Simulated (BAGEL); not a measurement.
# PO (SMILES O=[P]): ROHF/cc-pVTZ (density fitting with cc-pvqz-jkfit)

Aim: the vertical doublet–quartet gap of PO at ROHF/cc-pVTZ (density fitting with cc-pvqz-jkfit), from 2 runs. 

Program for the calculation: BAGEL 1.2.2.

2 further runs of the same task are left out: 2 set aside as unsound or not needed.

### 1 Starting point

The species is PO (2 atoms), meant as a doublet with charge 0. SMILES: `O=[P]`. The shape is that of a PBE0-D4/def2-TZVP optimisation.

Bond lengths: O1–P2 1.474 Å.

### 2 A single-point energy at ROHF/cc-pVTZ (density fitting with cc-pvqz-jkfit)

Input file input.json:

```json
{ "bagel": [

{
  "title": "molecule",
  "basis": "cc-pvtz.json",
  "df_basis": "cc-pvqz-jkfit",
  "angstrom": "true",
  "geometry": [
    { "atom": "O", "xyz": [    0.000000,    0.000000,   -0.009450 ] },
    { "atom": "P", "xyz": [    0.000000,    0.000000,    1.464540 ] }
  ]
},
{ "title": "rohf", "nopen": 1 },
{ "title": "print", "file": "orbitals.molden", "orbitals": "true" }

]}
```

The basis set cc-pVTZ is read from a file made from the Basis Set Exchange's data (not shown).

Run with:

```console
$ BAGEL_NUM_THREADS=1 BAGEL input.json > input.out
```

What it wrote:

```text
* using 1 threads per process

  ===============================================================
  ===============================================================

  *** Geometry ***

  { "atom" : "O", "xyz" : [      0.000000,      0.000000,     -0.017858 ] },
  { "atom" : "P", "xyz" : [      0.000000,      0.000000,      2.767579 ] },

  Number of auxiliary basis functions:      254

  Since a DF basis is specified, we compute 2- and 3-index integrals:
    o Being stored without compression. Storage requirement is 0.008 GB

  Number of basis functions:       64
  Number of electrons      :       23

    * METHOD: MOLECULE                             0.05

  *** Open-shell HF ***

  === Nuclear Repulsion ===
    43.0812049474

      * DIIS with orbital gradients will be used.

  === ROHF iteration (cc-pvtz.json) ===
      0       -415.40400265          0.06037363           0.02
      1       -415.36354758          0.07571945           0.02
      2       -415.39259074          0.06287178           0.02
      3       -415.61210077          0.00385076           0.02
      4       -415.61286321          0.00095192           0.02
      5       -415.61303806          0.00047369           0.02
      6       -415.61310772          0.00019552           0.02
      7       -415.61313077          0.00007351           0.02
      8       -415.61313835          0.00003111           0.02
      9       -415.61314048          0.00000978           0.02
     10       -415.61314089          0.00000300           0.02
     11       -415.61314073          0.00000140           0.02
     12       -415.61314077          0.00000040           0.02
     13       -415.61314075          0.00000016           0.02
     14       -415.61314076          0.00000007           0.02
     15       -415.61314076          0.00000004           0.02
     16       -415.61314076          0.00000001           0.02
     17       -415.61314076          0.00000001           0.02
    * SCF iteration converged.

    * S^2 (ROHF) is 0.7500

    * Permanent dipole moment:
           (   -0.000000,     0.000000,    -1.024955) a.u.

    * METHOD: ROHF                                 0.43

    * METHOD: PRINT                                0.01

  ===============================================================
```

Run time: 0.62 s. Hardware: 1 thread of Arm Neoverse V1, shared host.

### 3 The quartet, same level

Input file calc.json:

```json
{ "bagel": [

{
  "title": "molecule",
  "basis": "cc-pvtz.json",
  "df_basis": "cc-pvqz-jkfit",
  "angstrom": true,
  "geometry": [
    { "atom": "O", "xyz": [       0.000000,       0.000000,      -0.009450 ] },
    { "atom": "P", "xyz": [       0.000000,       0.000000,       1.464540 ] }
  ]
},

{
  "title": "rohf",
  "nopen": 3
},

{
  "title": "print",
  "file": "orbitals.molden",
  "orbitals": true
}

]}
```

The basis set cc-pVTZ is read from a file made from the Basis Set Exchange's data (not shown).

Run with:

```console
$ BAGEL_NUM_THREADS=1 BAGEL calc.json > calc.out
```

What it wrote:

```text
* using 1 threads per process

  ===============================================================
  ===============================================================

  *** Geometry ***

  { "atom" : "O", "xyz" : [      0.000000,      0.000000,     -0.017858 ] },
  { "atom" : "P", "xyz" : [      0.000000,      0.000000,      2.767579 ] },

  Number of auxiliary basis functions:      254

  Since a DF basis is specified, we compute 2- and 3-index integrals:
    o Being stored without compression. Storage requirement is 0.008 GB

  Number of basis functions:       64
  Number of electrons      :       23

    * METHOD: MOLECULE                             0.05

  *** Open-shell HF ***

  === Nuclear Repulsion ===
    43.0812049474

      * DIIS with orbital gradients will be used.

  === ROHF iteration (cc-pvtz.json) ===
      0       -415.32203033          0.04762319           0.02
      1       -415.31827679          0.05414328           0.02
      2       -415.33742529          0.04817540           0.02
      3       -415.48017919          0.00234032           0.02
      4       -415.48025534          0.00112212           0.02
      5       -415.48064321          0.00058183           0.02
      6       -415.48080986          0.00045752           0.02
      7       -415.48093834          0.00042254           0.02
      8       -415.48111390          0.00027174           0.02
      9       -415.48121298          0.00010720           0.02
     10       -415.48133374          0.00005228           0.02
     11       -415.48131043          0.00004572           0.02
     12       -415.48134765          0.00000642           0.02
     13       -415.48134119          0.00000195           0.02
     14       -415.48134120          0.00000098           0.02
     15       -415.48134136          0.00000031           0.02
     16       -415.48134120          0.00000008           0.02
     17       -415.48134119          0.00000002           0.02
     18       -415.48134119          0.00000001           0.02
     19       -415.48134119          0.00000000           0.02
    * SCF iteration converged.

    * S^2 (ROHF) is 3.7500

    * Permanent dipole moment:
           (   -0.000000,     0.000000,    -1.129574) a.u.

    * METHOD: ROHF                                 0.47

    * METHOD: PRINT                                0.01

  ===============================================================
```

It took 0.66 s on 1 thread of Arm Neoverse V1, shared host.

### 4 What came out

At ROHF/cc-pVTZ (density fitting with cc-pvqz-jkfit):

```
                                        quantity          value
                           doublet: total energy  -415.61314 Eh
                          doublet: dipole moment         2.61 D
                                   doublet: ⟨S²⟩          0.750
                           quartet: total energy  -415.48134 Eh
                          quartet: dipole moment         2.87 D
                                   quartet: ⟨S²⟩          3.750
vertical energy of the quartet above the doublet       3.586 eV
```

At this shape the quartet lies 3.59 eV (83 kcal/mol) above the doublet.
